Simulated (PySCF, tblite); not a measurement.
# C₂H₆O: protonation, NMR shifts, part 2 of 2

tblite 0.8.0 and PySCF 2.14.0. Atoms count from 0. The steps go on from the part before.

### Step 11. Single point (C2H7O+): wB97X-D3(BJ)/def2-TZVP

Geometry: PBE0-D3(BJ)/def2-SVP.

What the job is given:

```
{"job": {"kind": "sp", "xc": "wB97X", "basis": "def2-TZVP", "d3": "d3bj", "grid": 2}, "charge": 1, "multiplicity": 1}
C     -0.805606     0.363957    -0.031993
C      0.371465    -0.524510    -0.267235
O      1.658823     0.098940     0.252541
H     -1.692308    -0.153829    -0.431712
H     -0.725380     1.322947    -0.565508
H     -0.993078     0.543020     1.037422
H      0.343431    -1.481714     0.268760
H      0.610802    -0.707670    -1.322420
H      1.678310     0.237313     1.219821
H      1.914703     0.929799    -0.193997
```

The log of the run:

```text
coarse grid: 7600 points
cycle   1  E = -155.4397016880  dE =  5.301e-01  |g| = 3.803e-01  |ddm| = 1.904e+00
cycle   2  E = -155.4692258655  dE = -2.952e-02  |g| = 2.160e-01  |ddm| = 4.272e-01
cycle   3  E = -155.4774798765  dE = -8.254e-03  |g| = 5.400e-02  |ddm| = 1.222e-01
cycle   4  E = -155.4779954222  dE = -5.155e-04  |g| = 1.983e-02  |ddm| = 4.291e-02
cycle   5  E = -155.4780606336  dE = -6.521e-05  |g| = 4.058e-03  |ddm| = 1.325e-02
cycle   6  E = -155.4780645913  dE = -3.958e-06  |g| = 8.076e-04  |ddm| = 5.137e-03
final grid: 71232 points
cycle   7  E = -155.4721877030  dE = -3.836e-05  |g| = 3.693e-03  |ddm| = 1.798e-02
cycle   8  E = -155.4721884397  dE = -7.367e-07  |g| = 3.230e-03  |ddm| = 2.906e-03
cycle   9  E = -155.4721901480  dE = -1.708e-06  |g| = 3.658e-04  |ddm| = 1.390e-03
cycle  10  E = -155.4721901716  dE = -2.354e-08  |g| = 1.382e-04  |ddm| = 2.684e-04
cycle  11  E = -155.4721901761  dE = -4.538e-09  |g| = 2.042e-05  |ddm| = 9.697e-05
converged SCF energy = -155.4721901761
```

It took 3.3 s on 1 thread of Intel Xeon Platinum 8488C, shared host; peak memory 0.56 GiB.

### Step 12. Single point (C2H6O): wB97X-D3(BJ)/def2-TZVP in N,N-dimethylformamide

Geometry: PBE0-D3(BJ)/def2-SVP.

What the job is given:

```
{"job": {"kind": "sp", "xc": "wB97X", "basis": "def2-TZVP", "d3": "d3bj", "grid": 2, "solvent": "N,N-dimethylformamide"}, "charge": 0, "multiplicity": 1}
C     -0.862688     0.292229     0.058744
C      0.442646    -0.410953    -0.259959
O      1.569544     0.287385     0.199924
H     -1.724112    -0.254235    -0.356356
H     -0.863628     1.311957    -0.355443
H     -1.015384     0.369669     1.148754
H      0.416029    -1.448002     0.133997
H      0.562425    -0.499670    -1.351736
H      1.497871     0.365510     1.156822
```

The log of the run:

```text
final grid: 65856 points
cycle   1  E = -155.1700502732  dE = -7.340e-04  |g| = 1.926e-02  |ddm| = 1.343e-01
cycle   2  E = -155.1701070891  dE = -5.682e-05  |g| = 1.729e-02  |ddm| = 3.626e-02
cycle   3  E = -155.1701554955  dE = -4.841e-05  |g| = 2.718e-03  |ddm| = 1.009e-02
cycle   4  E = -155.1701592694  dE = -3.774e-06  |g| = 6.899e-04  |ddm| = 8.370e-03
cycle   5  E = -155.1701595684  dE = -2.990e-07  |g| = 1.843e-04  |ddm| = 2.461e-03
cycle   6  E = -155.1701595803  dE = -1.186e-08  |g| = 5.639e-05  |ddm| = 2.966e-04
cycle   7  E = -155.1701595820  dE = -1.686e-09  |g| = 6.534e-06  |ddm| = 1.812e-04
converged SCF energy = -155.1701595820
```

Wall time 3.1 s (1 thread of Intel Xeon Platinum 8488C, shared host); peak memory 0.58 GiB.

### Step 13. Single point (C2H7O+): wB97X-D3(BJ)/def2-TZVP in N,N-dimethylformamide

Geometry: PBE0-D3(BJ)/def2-SVP.

What the job is given:

```
{"job": {"kind": "sp", "xc": "wB97X", "basis": "def2-TZVP", "d3": "d3bj", "grid": 2, "solvent": "N,N-dimethylformamide"}, "charge": 1, "multiplicity": 1}
C     -0.805606     0.363957    -0.031993
C      0.371465    -0.524510    -0.267235
O      1.658823     0.098940     0.252541
H     -1.692308    -0.153829    -0.431712
H     -0.725380     1.322947    -0.565508
H     -0.993078     0.543020     1.037422
H      0.343431    -1.481714     0.268760
H      0.610802    -0.707670    -1.322420
H      1.678310     0.237313     1.219821
H      1.914703     0.929799    -0.193997
```

The log of the run:

```text
final grid: 71232 points
cycle   1  E = -155.5847423982  dE = -1.708e-03  |g| = 1.773e-02  |ddm| = 1.496e-01
cycle   2  E = -155.5848797190  dE = -1.373e-04  |g| = 6.775e-03  |ddm| = 4.076e-02
cycle   3  E = -155.5848966047  dE = -1.689e-05  |g| = 3.113e-03  |ddm| = 1.120e-02
cycle   4  E = -155.5849003576  dE = -3.753e-06  |g| = 9.389e-04  |ddm| = 6.407e-03
cycle   5  E = -155.5849005822  dE = -2.246e-07  |g| = 3.163e-04  |ddm| = 1.435e-03
cycle   6  E = -155.5849006022  dE = -1.996e-08  |g| = 5.436e-05  |ddm| = 2.507e-04
cycle   7  E = -155.5849006037  dE = -1.524e-09  |g| = 6.667e-06  |ddm| = 1.643e-04
converged SCF energy = -155.5849006037
```

It took 3.9 s on 1 thread of Intel Xeon Platinum 8488C, shared host; peak memory 0.61 GiB.

### Step 14. Protonation: wB97X-D3(BJ)/def2-TZVP

This step combines the energies above: geometries from PBE0-D3(BJ)/def2-SVP, zero-point and thermal terms from PBE0-D3(BJ)/def2-SVP.

What the job is given:

```
{"job": {"kind": "pa", "geom": {"xc": "PBE0", "basis": "def2-SVP", "d3": "d3bj", "grid": 1}, "hess": 1, "level": {"xc": "wB97X", "basis": "def2-TZVP", "d3": "d3bj", "solvents": ["N,N-dimethylformamide"]}}, "charge": 0, "multiplicity": 1}
C     -0.862688     0.292229     0.058744
C      0.442646    -0.410953    -0.259959
O      1.569544     0.287385     0.199924
H     -1.724112    -0.254235    -0.356356
H     -0.863628     1.311957    -0.355443
H     -1.015384     0.369669     1.148754
H      0.416029    -1.448002     0.133997
H      0.562425    -0.499670    -1.351736
H      1.497871     0.365510     1.156822
```

Output (the driver's rows laid out field by field):

```text
protonation site by site, wB97X-D3(BJ)/def2-TZVP // PBE0-D3(BJ)/def2-SVP

row 1
  formula                 C2H7O
  charge                  1
  multiplicity            1
  smiles                  CC[OH2+]
  kept                    yes
  pieces                  1
  point_group             Cs
  atom                    2
  element                 O
  electronic              812.31
  enthalpy                784.99
  free_energy             754.77
  solution                N,N-dimethylformamide 1031.36
  share_gas               1.0
  share_solution          N,N-dimethylformamide 1.0
```

It took 2.9 min on 1 thread of Intel Xeon Platinum 8488C, shared host; peak memory 0.6 GiB.

Energy given off on adding a proton (kJ/mol, gas phase, 298 K for the thermal columns):

```
site   product  electronic  enthalpy  free energy
  O2  CC[OH2+]       812.3     785.0        754.8
```

Free energies in a continuum (kJ/mol, same sign; the bare proton is left unsolvated, so these are no solution acidities or basicities): N,N-dimethylformamide: O2 1031.4.

### Step 15. NMR shifts: GIAO PBE0/pcSseg-1

What the job is given:

```
{"job": {"kind": "nmr", "xc": "PBE0", "basis": "pcSseg-1", "pop": false}, "charge": 0, "multiplicity": 1}
C     -0.862688     0.292229     0.058744
C      0.442646    -0.410953    -0.259959
O      1.569544     0.287385     0.199924
H     -1.724112    -0.254235    -0.356356
H     -0.863628     1.311957    -0.355443
H     -1.015384     0.369669     1.148754
H      0.416029    -1.448002     0.133997
H      0.562425    -0.499670    -1.351736
H      1.497871     0.365510     1.156822
```

Method: GIAO PBE0/pcSseg-1 NMR shielding, non-relativistic, gas phase.

The log of the run:

```text
coarse grid: 6984 points
cycle   1  E = -154.7425962880  dE =  1.553e-01  |g| = 6.042e-01  |ddm| = 2.331e+00
cycle   2  E = -154.6910472942  dE =  5.155e-02  |g| = 8.191e-01  |ddm| = 1.009e+00
cycle   3  E = -154.8110313546  dE = -1.200e-01  |g| = 6.071e-02  |ddm| = 6.285e-01
cycle   4  E = -154.8116624266  dE = -6.311e-04  |g| = 2.497e-02  |ddm| = 5.223e-02
cycle   5  E = -154.8118086276  dE = -1.462e-04  |g| = 3.774e-03  |ddm| = 1.943e-02
cycle   6  E = -154.8118116507  dE = -3.023e-06  |g| = 4.277e-04  |ddm| = 2.992e-03
final grid: 65856 points
cycle   7  E = -154.8404093150  dE = -1.545e-05  |g| = 8.072e-03  |ddm| = 1.436e-02
cycle   8  E = -154.8403990820  dE =  1.023e-05  |g| = 1.096e-02  |ddm| = 1.137e-02
cycle   9  E = -154.8404227607  dE = -2.368e-05  |g| = 7.376e-04  |ddm| = 6.503e-03
cycle  10  E = -154.8404228683  dE = -1.076e-07  |g| = 1.062e-04  |ddm| = 5.888e-04
cycle  11  E = -154.8404228706  dE = -2.308e-09  |g| = 1.400e-05  |ddm| = 8.886e-05
cycle  12  E = -154.8404228707  dE = -4.243e-11  |g| = 2.115e-06  |ddm| = 1.514e-05
converged SCF energy = -154.8404228707

GIAO shielding tensors (ppm)
atom      isotropic    diamagn.    paramagn.     s11        s22        s33       span
  0 C      162.569     249.030     -86.461    144.640    159.591    183.474     38.834
  1 C      123.820     242.511    -118.691     95.053    111.648    164.759     69.706
  2 O      286.912     387.866    -100.954    249.485    289.156    322.096     72.611
  3 H       30.214      29.519       0.695     26.715     27.411     36.516      9.802
  4 H       29.863      29.615       0.248     26.767     27.745     35.077      8.310
  5 H       30.346      30.296       0.050     27.341     28.521     35.176      7.835
  6 H       27.583      29.348      -1.765     22.658     27.473     32.619      9.961
  7 H       27.733      28.785      -1.052     23.289     27.589     32.322      9.033
  8 H       31.768      32.124      -0.356     23.499     29.369     42.437     18.938
```

It took 2.8 s on 1 thread of Intel Xeon Platinum 8488C, shared host; peak memory 0.41 GiB.

Shifts follow as δ = σ(reference) − σ, with reference shieldings (ppm) from runs at the same level and on the same kind of geometry: ¹H TMS 31.27, ¹³C TMS 184.4, ¹⁷O H2O 334.6. The references are single molecules in the gas phase, so shifts against H2O, NH3, PH3, H3PO4 or CFCl3 are not on the usual liquid scales and can be off by tens of ppm. Atoms listed in one row are averaged.

```
     atoms                         environment  σ (ppm)  δ (ppm)  δ scaled to CDCl3
        C1                 sp3 CH2 bonded to O    123.8     60.6               58.3
        C0                       methyl carbon    162.6     21.8               20.7
    H6, H7  hydrogen on an sp3 CH2 bonded to O    27.66     3.61               3.64
H3, H4, H5         hydrogen on a methyl carbon    30.14     1.13               1.28
        H8       hydrogen on an alcohol oxygen    31.77    -0.50                  –
        O2                      alcohol oxygen    286.9     47.6                  –
```

The scaled column applies a straight-line fit of computed shieldings to shifts measured in CDCl3 (root-mean-square error 0.21 ppm for H, 2.0 ppm for C).

### Step 16. NMR shifts (C₂H₇O+): GIAO PBE0/pcSseg-1

What the job is given:

```
{"job": {"kind": "nmr", "xc": "PBE0", "basis": "pcSseg-1", "pop": false}, "charge": 1, "multiplicity": 1}
C     -0.805606     0.363957    -0.031993
C      0.371465    -0.524510    -0.267235
O      1.658823     0.098940     0.252541
H     -1.692308    -0.153829    -0.431712
H     -0.725380     1.322947    -0.565508
H     -0.993078     0.543020     1.037422
H      0.343431    -1.481714     0.268760
H      0.610802    -0.707670    -1.322420
H      1.678310     0.237313     1.219821
H      1.914703     0.929799    -0.193997
```

Level: GIAO PBE0/pcSseg-1 NMR shielding, non-relativistic, gas phase.

The log of the run:

```text
coarse grid: 7600 points
cycle   1  E = -155.0892243560  dE =  4.341e-01  |g| = 3.641e-01  |ddm| = 2.402e+00
cycle   2  E = -155.0967061369  dE = -7.482e-03  |g| = 3.326e-01  |ddm| = 4.880e-01
cycle   3  E = -155.1169627468  dE = -2.026e-02  |g| = 6.357e-02  |ddm| = 1.948e-01
cycle   4  E = -155.1176328376  dE = -6.701e-04  |g| = 1.936e-02  |ddm| = 3.995e-02
cycle   5  E = -155.1177051543  dE = -7.232e-05  |g| = 4.503e-03  |ddm| = 1.331e-02
cycle   6  E = -155.1177093361  dE = -4.182e-06  |g| = 5.531e-04  |ddm| = 3.168e-03
final grid: 71232 points
cycle   7  E = -155.1447782413  dE = -2.055e-05  |g| = 7.836e-03  |ddm| = 1.486e-02
cycle   8  E = -155.1447704470  dE =  7.794e-06  |g| = 1.024e-02  |ddm| = 9.768e-03
cycle   9  E = -155.1447912208  dE = -2.077e-05  |g| = 7.984e-04  |ddm| = 5.291e-03
cycle  10  E = -155.1447913422  dE = -1.214e-07  |g| = 1.213e-04  |ddm| = 4.929e-04
cycle  11  E = -155.1447913452  dE = -2.935e-09  |g| = 1.404e-05  |ddm| = 8.221e-05
cycle  12  E = -155.1447913452  dE = -3.740e-11  |g| = 1.780e-06  |ddm| = 1.131e-05
converged SCF energy = -155.1447913452

GIAO shielding tensors (ppm)
atom      isotropic    diamagn.    paramagn.     s11        s22        s33       span
  0 C      167.289     249.823     -82.534    148.231    171.952    181.684     33.453
  1 C       90.561     249.924    -159.363     27.827     74.446    169.409    141.581
  2 O      270.034     387.487    -117.453    237.666    283.331    289.106     51.439
  3 H       28.866      27.785       1.081     24.964     25.332     36.301     11.337
  4 H       29.098      29.158      -0.060     25.341     27.068     34.884      9.543
  5 H       29.099      29.298      -0.200     25.342     27.072     34.882      9.539
  6 H       25.767      28.586      -2.819     21.392     25.928     29.980      8.588
  7 H       25.765      28.441      -2.676     21.390     25.924     29.980      8.590
  8 H       26.041      27.928      -1.887     18.450     21.241     38.432     19.982
  9 H       26.044      27.783      -1.739     18.458     21.242     38.431     19.972
```

Wall time 3.1 s (1 thread of Intel Xeon Platinum 8488C, shared host); peak memory 0.44 GiB.

Shifts follow as δ = σ(reference) − σ, with reference shieldings (ppm) from runs at the same level and on the same kind of geometry: ¹H TMS 31.27, ¹³C TMS 184.4, ¹⁷O H2O 334.6. The references are single molecules in the gas phase, so shifts against H2O, NH3, PH3, H3PO4 or CFCl3 are not on the usual liquid scales and can be off by tens of ppm. Atoms listed in one row are averaged.

```
     atoms                         environment  σ (ppm)  δ (ppm)
        C1                 sp3 CH2 bonded to O     90.6     93.8
        C0                       methyl carbon    167.3     17.1
    H6, H7  hydrogen on an sp3 CH2 bonded to O    25.77     5.50
    H8, H9   hydrogen on an oxygen bonded to C    26.04     5.22
H3, H4, H5         hydrogen on a methyl carbon    29.02     2.25
        O2             oxygen bonded to C, 2 H    270.0     64.5
```

### Step 17. Spectra of the species

What the job is given:

```
{"job": {"kind": "pa", "geom": {"xc": "PBE0", "basis": "def2-SVP", "d3": "d3bj", "grid": 1}, "hess": 1, "level": {"xc": "wB97X", "basis": "def2-TZVP", "d3": "d3bj", "solvents": ["N,N-dimethylformamide"]}, "spectra": true}, "charge": 0, "multiplicity": 1}
C     -0.862688     0.292229     0.058744
C      0.442646    -0.410953    -0.259959
O      1.569544     0.287385     0.199924
H     -1.724112    -0.254235    -0.356356
H     -0.863628     1.311957    -0.355443
H     -1.015384     0.369669     1.148754
H      0.416029    -1.448002     0.133997
H      0.562425    -0.499670    -1.351736
H      1.497871     0.365510     1.156822
```

The log of the run:

```text
nmr CCO +0: GIAO PBE0/pcSseg-1 NMR shielding, non-relativistic, gas phase
nmr CC[OH2+] +1: GIAO PBE0/pcSseg-1 NMR shielding, non-relativistic, gas phase
```

It took 6 s on 1 thread of Intel Xeon Platinum 8488C, shared host; peak memory 0.44 GiB.

This step only lists the spectra that were run on the species above.

### Step 18. What came out

What follows sums up all 2 parts.

| quantity | value |
| --- | --- |
| strongest single infrared mode (GFN2-xTB) | 339 cm⁻¹, 142 km/mol |
| zero-point energy (GFN2-xTB) | 49.0 kcal/mol |
| point group | C1 |
| rotational constants (main isotopes) | 34.59, 9.29, 8.21 GHz |
| proton affinity (−ΔH), O2 (wB97X-D3(BJ)/def2-TZVP) | 785.0 kJ/mol |
| ¹³C shifts against TMS (PBE0/pcSseg-1) | 60.6, 21.8 ppm |
| ¹H shifts against TMS (PBE0/pcSseg-1, means over atoms taken as alike) | 3.61, 1.13, -0.50 ppm |
| ¹⁷O shifts against H2O (PBE0/pcSseg-1) | 47.6 ppm |

No mode is imaginary among the 21: a minimum at this level. The strongest single mode, at 339 cm⁻¹, moves mainly H8. GFN2-xTB is a fitted tight-binding method: band positions and strengths are rough. Its intensities can rank the bands wrongly. Over 2 steps the energy fell by 0.021 eV; of the close pairs, C0–H3 changed most, 1.086 to 1.101 Å (PBE0/def2-SVP). The proton affinity (−ΔH) at O2 is 785.0 kJ/mol at wB97X-D3(BJ)/def2-TZVP; zero-point and thermal terms move it by -27.3 kJ/mol from the electronic value. The most deshielded carbon is C1 (sp3 CH2 bonded to O), at 60.6 ppm: deshielded by the electronegative neighbour. H6, H7 (mean) (hydrogen on an sp3 CH2 bonded to O) lies farthest downfield among hydrogen, at 3.61 ppm; its carbon carries O, hence the downfield position.
